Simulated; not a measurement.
**HB–B–P⁺, quartet in cc-pVDZ: errors against UCCSDT(Q)**

Geometry: that of the HB–B–P, triplet, kept fixed.

```xyz
4

B     0.0000    0.0000    0.9222
B     0.0000    0.0000   -0.6292
P     0.0000    0.0000   -2.3921
H     0.0000    0.0000    2.0990
```

Basis cc-pVDZ. Only valence electrons are correlated (noble-gas cores frozen), which leaves 11 electrons in 44 orbitals. Prefix R: restricted or restricted open-shell reference; prefix U: unrestricted.

Full CI isn't at hand for all of this; UCCSDT(Q) serves as the reference, and is uncertain by the last step of the cluster series or more. The frozen core follows each run's orbitals, which can shift R against U totals by a few meV.

For open shells CISD is restricted-active-space CI with the open shells as a complete middle space.

The UHF ⟨S²⟩ is 3.774. The T1 diagnostic (RCCSD) is 0.0219, the largest doubles amplitude (RCCSD) is 0.051 and the T1 diagnostic (UCCSD) is 0.0207.

```csv
level,E − E(RHF) (eV)
UHF,-0.1823
RMP2,-4.9388
UMP2,-4.9028
RCCSD,-6.0787
UCCSD,-6.0837
RCCSD(T),-6.2688
UCCSD(T),-6.2691
```

Task: Estimate how far UCCSDT(Q) in cc-pVDZ lies from RCCSD(T). The table doesn't fix it; the size of (T) and the diagnostics are the guide.

Result: UCCSDT(Q) in cc-pVDZ lies 2.02 mEh below RCCSD(T), which is 29 % of the (T) step (-6.98 mEh). The diagnostics give no warning, yet the rest is a sizeable part of (T). The miss exceeds 1 kcal/mol.

The other levels:

```json
{"level": "CISD", "E − E(UCCSDT(Q)) (mEh)": "26.39", "share of correlation (%)": "88.64", "wall time": "5.5 s"}
{"level": "BCCD(T)", "E − E(UCCSDT(Q)) (mEh)": "2.01", "share of correlation (%)": "99.14", "wall time": "2.6 s"}
{"level": "RCCSDT", "E − E(UCCSDT(Q)) (mEh)": "0.44", "share of correlation (%)": "99.81", "wall time": "–"}
{"level": "UCCSDT", "E − E(UCCSDT(Q)) (mEh)": "0.41", "share of correlation (%)": "99.82", "wall time": "–"}
{"level": "RCCSDT(Q)", "E − E(UCCSDT(Q)) (mEh)": "0.03", "share of correlation (%)": "99.98", "wall time": "33 s"}
```

The correlation energy at UCCSDT(Q), counted from RHF, is -6.324 eV. That run took 28 s on 1 thread of INTEL XEON PLATINUM 8581C, shared host.

Times hold each run's SCF and search for its determinant on a shared host, so for small cases they say little of a method's own cost; they ran on 1 thread of INTEL XEON PLATINUM 8581C.

Hardware used for the timed runs behind this: one thread of Intel Xeon Platinum 8581C. The machines were shared, and the program was a development build.
